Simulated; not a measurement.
Reaction: C2H4O2 (SMILES COC=O) → C2H3O2 (SMILES CO[C]=O, doublet) + H (doublet) (the C-H bond breaks)
Each species at its own B3LYP-D3(BJ)/def2-TZVP minimum, one conformer.

Total energies in hartree. Radicals and triplets start from unrestricted determinants; spin-orbit coupling is neglected. Correlated methods leave the cores frozen. No relativity. Where a partner has so few electrons that a lower coupled-cluster level is exact, that level stands in.

```tsv
species	HF/cc-pVTZ	CCSD(T)/cc-pVTZ	HF/cc-pVQZ	CCSD(T)/cc-pVQZ	CCSD(T)/cc-pVDZ	CCSDT(Q)/cc-pVDZ
1: C2H4O2 (methyl formate, SMILES COC=O)	-227.87667	-228.72616	-227.89377	-228.79724	-228.49069	-228.49325
2: C2H3O2 (SMILES CO[C]=O, doublet)	-227.24235	-228.05911	-227.25944	-228.12879	-227.83078	-227.83369
3: H (doublet)	-0.49981	-0.49981	-0.49995	-0.49995	-0.49928	-0.49928
```

Work out the bond dissociation energy (0 K, harmonic B3LYP-D3(BJ) zero-point energies) in kcal/mol: take Hartree-Fock from cc-pVQZ, extrapolate the CCSD(T) correlation energy as X^-3 (X = 3, 4), and add CCSDT(Q) - CCSD(T) in cc-pVDZ. The further terms named in the bracket sum to -0.01281 hartree. 1 hartree = 627.51 kcal/mol.


Species 1: correlation (64·(-0.90347) - 27·(-0.84949))/37 = -0.94286; step -0.00256; E1 = -227.89377 + (-0.94286) + (-0.00256) = -228.83919
Species 2: correlation (64·(-0.86935) - 27·(-0.81676))/37 = -0.90773; step -0.00291; E2 = -227.25944 + (-0.90773) + (-0.00291) = -228.17008
Species 3: correlation (64·(0.00000) - 27·(0.00000))/37 = 0.00000; step +0.00000; E3 = -0.49995 + (0.00000) + (+0.00000) = -0.49995
-1·E1 +1·E2 +1·E3 -0.01281 = 0.15635 hartree = 98.1 kcal/mol.
